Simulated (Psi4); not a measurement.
Two rigid molecules brought together: CH4 ··· Br2 (SMILES C and BrBr). Monomers: optimised at B3LYP-D3(BJ) (def2-TZVP), held rigid. Orientation: lowest of the rigid-body minima from ten starts at GFN2-xTB. The monomers approach along the line of their centres of mass (distance R); nothing else relaxes.

- HF/aug-cc-pVDZ, counterpoise-corrected (Psi4)
- MP2/aug-cc-pVDZ = DF-MP2/aug-cc-pVDZ, frozen core, counterpoise-corrected in Psi4 1.11
- SCS-MP2/aug-cc-pVDZ = DF-SCS-MP2/aug-cc-pVDZ, frozen core, counterpoise-corrected (Psi4)
- SAPT0/jun-cc-pVDZ, frozen core (Psi4)

Interaction energies in kcal/mol:

| R / Å | HF/aug-cc-pVDZ | MP2/aug-cc-pVDZ | SCS-MP2/aug-cc-pVDZ |
|---|---|---|---|
| 4.35 | 7.97 | 3.95 | 5.01 |
| 4.57 | 4.09 | 1.33 | 2.02 |
| 4.78 | 2.18 | 0.21 | 0.68 |
| 4.98 | 1.21 | -0.22 | 0.11 |
| 5.21 | 0.64 | -0.36 | -0.13 |
| 5.39 | 0.41 | -0.35 | -0.19 |
| 5.64 | 0.23 | -0.29 | -0.18 |
| 5.99 | 0.12 | -0.20 | -0.13 |
| 6.46 | 0.06 | -0.11 | -0.08 |
| 7.15 | 0.03 | -0.05 | -0.04 |
| 8.16 | 0.01 | -0.02 | -0.01 |
| 9.46 | 0.00 | -0.01 | 0.00 |

Question: Predict the corresponding SAPT0/jun-cc-pVDZ column.

Answer: 4.35: 4.42; 4.57: 1.81; 4.78: 0.63; 4.98: 0.11; 5.21: -0.11; 5.39: -0.16; 5.64: -0.16; 5.99: -0.12; 6.46: -0.07; 7.15: -0.03; 8.16: -0.01; 9.46: 0.00 (kcal/mol).
